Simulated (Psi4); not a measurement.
# TPSS/6-31G(d) (spherical functions) run of C3H4O2 (methylglyoxal)

Aim: the energy change on altering one bond length of C3H4O2 (methylglyoxal) at TPSS/6-31G* (spherical functions), from 2 runs. The job is set up through a QCSchema input.

Program for the calculation: Psi4 1.11.

1 further run of the same task is left out (it didn't finish). Runs told in other sessions of the task aren't counted.

## Step 1: The system as given

The species is C3H4O2 (9 atoms), meant as a singlet with charge 0. As SMILES, `CC(=O)C=O`. The coordinates come from a PBE0-D4/def2-TZVP relaxation. This is one conformer, not always the lowest.

Bond lengths: C1–C2 1.491 Å, C2–O3 1.205 Å, C2–C4 1.530 Å, C4–O5 1.197 Å, C1–H6 1.093 Å, C1–H7 1.088 Å, C1–H8 1.093 Å, C4–H9 1.109 Å. Some angles: C1–C2–O3 125.3°, C1–C2–C4 117.2°, O3–C2–C4 117.5°, C2–C4–O5 123.3°, C2–C1–H6 109.8°, C2–C1–H7 110.1°, C2–C1–H8 109.7°, C2–C4–H9 113.2°, O5–C4–H9 123.5°, H6–C1–H7 110.6°.

## Step 2: Energy and gradient at TPSS/6-31G(d) (spherical functions)

The input, input.json:

```json
{
  "schema_name": "qcschema_input",
  "schema_version": 1,
  "molecule": {
    "schema_name": "qcschema_molecule",
    "schema_version": 2,
    "symbols": ["C", "C", "O", "C", "O", "H", "H", "H", "H"],
    "geometry": [-0.05090922, -1.83244853, -1.22561967, 0.88607368, -0.07264107, 0.76652961, 2.66045092, -0.46234039, 2.1383196, -0.52358642, 2.43039567, 1.08785864, -2.31224999, 3.01889418, -0.16684392, -2.03782396, -2.28208996, -0.8838627, 1.08593112, -3.54482385, -1.24786175, 0.01428633, -0.89650497, -3.06640189, 0.27780864, 3.64157783, 2.5978632],
    "molecular_charge": 0,
    "molecular_multiplicity": 1,
    "fix_symmetry": "c1"
  },
  "driver": "gradient",
  "model": {
    "method": "tpss",
    "basis": "6-31G*"
  },
  "keywords": {
    "puream": true,
    "e_convergence": 1e-09,
    "d_convergence": 1e-08,
    "scf_type": "pk",
    "dft_radial_points": 99,
    "dft_spherical_points": 590,
    "scf_properties": ["DIPOLE", "WIBERG_LOWDIN_INDICES", "QUADRUPOLE"]
  }
}
```

Started as:

```console
psi4 --qcschema input.json -n 1 --memory 2200MB
```

stdout:

```text
[...]
  Running in c1 symmetry.
[...]
  Nuclear repulsion =  160.594026071262249
[...]
  Multiplicity = 1
[...]
  Nalpha       = 19
  Nbeta        = 19
[...]
    Number of basis functions: 78
[...]
   @RKS iter   1:  -266.89444963951598   -2.61237e-01   1.01874e-02 DIIS/ADIIS
[...]
   @RKS iter  12:  -267.17978224015962   -1.81899e-12   5.04250e-09 DIIS
[...]
    Orbital Energies [Eh]
    ---------------------
    Doubly Occupied:
       1A    -18.932559     2A    -18.921574     3A    -10.095496
       4A    -10.094663     5A    -10.008455     6A     -1.011534
       7A     -0.995054     8A     -0.712541     9A     -0.620761
      10A     -0.503569    11A     -0.444454    12A     -0.426291
      13A     -0.421406    14A     -0.387754    15A     -0.371210
      16A     -0.369559    17A     -0.338578    18A     -0.268220
      19A     -0.207189
[...]
  @RKS Final Energy:  -267.17978224015962
   => Energetics <=
    Nuclear Repulsion Energy =            160.5940260712622489
    One-Electron Energy =                -681.3079812865956910
    Two-Electron Energy =                 288.5178313214316290
    DFT Exchange-Correlation Energy =     -34.9836583462577337
    Empirical Dispersion Energy =           0.0000000000000000
    VV10 Nonlocal Energy =                  0.0000000000000000
    Total Energy =                       -267.1797822401596250
[...]
 Multipole Moments:
 ------------------------------------------------------------------------------------
     Multipole            Electronic (a.u.)      Nuclear  (a.u.)        Total (a.u.)
 ------------------------------------------------------------------------------------
 L = 1.  Multiply by 2.5417464519 to convert [e a0] to [Debye]
 Dipole X            :          0.4599365           -0.5651888           -0.1052522
 Dipole Y            :          2.4843428           -2.7402459           -0.2559031
 Dipole Z            :          2.0276090           -2.2920277           -0.2644188
 Magnitude           :                                                    0.3827293
 L = 2.  Multiply by 1.3450342976 to convert [e a0^2] to [Debye ang]
 Quadrupole XX       :       -135.2477936          110.7648611          -24.4829325
 Quadrupole XY       :         76.1798641          -73.4624008            2.7174633
[...]
  -Total Gradient:
     Atom            X                  Y                   Z
    ------   -----------------  -----------------  -----------------
       1        0.003119601877     0.003575802921     0.005216080860
       2        0.019538080010    -0.008295319133     0.012466739480
       3       -0.030120904865     0.007260921495    -0.022888695921
       4       -0.023680836733     0.006403063724    -0.017474646959
       5        0.031239008405    -0.011019858391     0.021427804143
       6        0.003874352046     0.001658869396    -0.000247573033
       7       -0.001775604846     0.003484420005     0.000553036356
       8       -0.000160814569    -0.001068511526     0.004085432477
       9       -0.002028861252    -0.002006209307    -0.003139320335
[...]
```

Wall time 38 s (1 thread of AMD EPYC 9R45 (Zen 5), shared host); peak memory 1.5 GiB.

## Step 3: The distorted shape, same level

The input, input.json:

```json
{
 "schema_name": "qcschema_input",
 "schema_version": 1,
 "molecule": {
  "schema_name": "qcschema_molecule",
  "schema_version": 2,
  "symbols": ["C", "C", "O", "C", "O", "H", "H", "H", "H"],
  "geometry": [-0.61933506, -0.9762533, -1.21449863, 0.31764784, 0.78355415, 0.77765065, 2.09202509, 0.39385483, 2.14944063, -1.09201226, 3.28659089, 1.09897968, -2.88067583, 3.8750894, -0.15572288, -2.6062498, -1.42589474, -0.87274166, 1.08593112, -3.54482385, -1.24786175, -0.55413951, -0.04030975, -3.05528085, -0.2906172, 4.49777305, 2.60898423],
  "molecular_charge": 0,
  "molecular_multiplicity": 1,
  "fix_symmetry": "c1"
 },
 "driver": "gradient",
 "model": {
  "method": "tpss",
  "basis": "6-31G*"
 },
 "keywords": {
  "puream": true,
  "e_convergence": 1e-09,
  "d_convergence": 1e-08,
  "scf_type": "pk",
  "dft_radial_points": 99,
  "dft_spherical_points": 590
 }
}
```

Started as:

```console
psi4 --qcschema input.json -n 1 --memory 2200MB
```

stdout (excerpt; [...] marks lines left out):

```text
[...]
  Running in c1 symmetry.
[...]
  Nuclear repulsion =  158.852334396906627
[...]
  Multiplicity = 1
[...]
  Nalpha       = 19
  Nbeta        = 19
[...]
    Number of basis functions: 78
[...]
   @RKS iter   1:  -266.78827591477108   -3.00267e-01   1.03187e-02 ADIIS/DIIS
[...]
   @RKS iter  13:  -267.10545284194291   -2.44427e-12   2.60675e-09 DIIS
[...]
  @RKS Final Energy:  -267.10545284194291
   => Energetics <=
    Nuclear Repulsion Energy =            158.8523343969066275
    One-Electron Energy =                -677.7205060649303050
    Two-Electron Energy =                 286.6099831524508659
    DFT Exchange-Correlation Energy =     -34.8472643263700945
    Empirical Dispersion Energy =           0.0000000000000000
    VV10 Nonlocal Energy =                  0.0000000000000000
    Total Energy =                       -267.1054528419429062
[...]
 Multipole Moments:
 ------------------------------------------------------------------------------------
     Multipole            Electronic (a.u.)      Nuclear  (a.u.)        Total (a.u.)
 ------------------------------------------------------------------------------------
 L = 1.  Multiply by 2.5417464519 to convert [e a0] to [Debye]
 Dipole X            :          0.1232518           -0.2990243           -0.1757724
 Dipole Y            :          3.0546920           -3.1411579           -0.0864660
 Dipole Z            :          2.0744071           -2.2972352           -0.2228280
 Magnitude           :                                                    0.2966895
[...]
  -Total Gradient:
     Atom            X                  Y                   Z
    ------   -----------------  -----------------  -----------------
       1       -0.034939832374     0.059578402376     0.005097493220
       2        0.009818528863     0.004518692688     0.011607646341
       3       -0.028510629741     0.003731407379    -0.023642586853
       4       -0.021241205564     0.005820836793    -0.015608976386
       5        0.031157551355    -0.011443920319     0.021069367863
       6        0.000516885124     0.009364622820    -0.000588412006
       7        0.050947242504    -0.076048359223    -0.000536405723
       8       -0.005258700267     0.005525819173     0.005542330413
       9       -0.002481017286    -0.001061862126    -0.002942272389
[...]
```

It took 38 s on 1 thread of AMD EPYC 9R45 (Zen 5), shared host; peak memory 1.5 GiB.

## Step 4: Results

Level: TPSS/6-31G* (spherical functions).

| quantity | value |
| --- | --- |
| first shape: total energy | -267.17978 Eh |
| first shape: dipole moment | 0.97 D |
| first shape: HOMO energy | -5.64 eV |
| first shape: LUMO energy | -3.33 eV |
| first shape: HOMO–LUMO gap | 2.31 eV |
| first shape: largest force on an atom | 2.029 eV/Å |
| distorted shape: total energy | -267.10545 Eh |
| distorted shape: dipole moment | 0.75 D |
| distorted shape: HOMO energy | -5.76 eV |
| distorted shape: LUMO energy | -3.45 eV |
| distorted shape: HOMO–LUMO gap | 2.31 eV |
| distorted shape: largest force on an atom | 4.707 eV/Å |
| energy change with the C1–H7 bond stretched from 1.088 to 1.632 Å | 2.023 eV |

What this shows: One bond (distorted shape) is far stretched, which a spin-restricted single reference describes badly; a broken-symmetry solution may lie lower. With the C1–H7 bond stretched from 1.088 to 1.632 Å the energy rises by 2.02 eV (47 kcal/mol). The first shape isn't relaxed at this level, so the change isn't measured from a minimum. A restricted reference can't describe the breaking bond well at this length. The largest force (first shape) is 2.03 eV/Å: the shape isn't a stationary point for this species at this level.
